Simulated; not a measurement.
C2H4O2, charge -2, singlet, at a GFN2-xTB geometry of the parent state (a state made from the parent by changing its charge) (a gas-phase anion, which may not be bound at this level); R2SCAN/def2-SV(P).

Here is a job for the program.
Input:
```yaml
crystal:
  periodic: [false, false, false]
  atoms:
    - {symbol: C, position_ang: [-1.36059689, -0.36123287, 0.11215440]}
    - {symbol: C, position_ang: [0.00602229, 0.30941750, 0.05000233]}
    - {symbol: O, position_ang: [0.96225085, -0.51607756, 0.83658123]}
    - {symbol: O, position_ang: [0.47334909, 0.80425830, -1.05068424]}
    - {symbol: H, position_ang: [-2.10577931, 0.30955893, -0.31843029]}
    - {symbol: H, position_ang: [-1.41225148, -1.32002693, -0.43922690]}
    - {symbol: H, position_ang: [-1.62321406, -0.56690330, 1.15273752]}
    - {symbol: H, position_ang: [1.78389279, -0.41718237, 0.34480342]}
basis:
  gaussian:
    orbitals: def2-SV_P_.json
hamiltonian:
  xc: r2scan
total_charge: -2
```
The basis file holds def2-SV(P) in the JSON format of the Basis Set Exchange.

**Question.** What does the program print? Leave out banner, timings and long lists.

**Answer.** 
```
Functional definition: r2SCAN
802 factors; their error is unknown
mean field evaluation 1: about -6205.9207 eV, gradient 5.1e1 eV
mean field evaluation 2: about -6183.6417 eV, gradient 1.1e2 eV
mean field evaluation 4: about -6214.7751 eV, gradient 7.3e0 eV
mean field evaluation 8: about -6214.9912 eV, gradient 4.2e-1 eV
mean field evaluation 16: about -6214.9599 eV, gradient 1.5e-3 eV
mean field -6214.95991271 eV, -228.3955641409 hartree, gradient 1.2e-5 eV, S^2 0.000000; 1 other end points of the search recorded, 0 dependent functions left out
reference -6214.95992076 eV, -228.3955644369 hartree; 17, 17 occupied and 47, 47 virtual orbitals, 802 factors
Total energy: -6214.95992076 eV, -228.3955644369 hartree
```
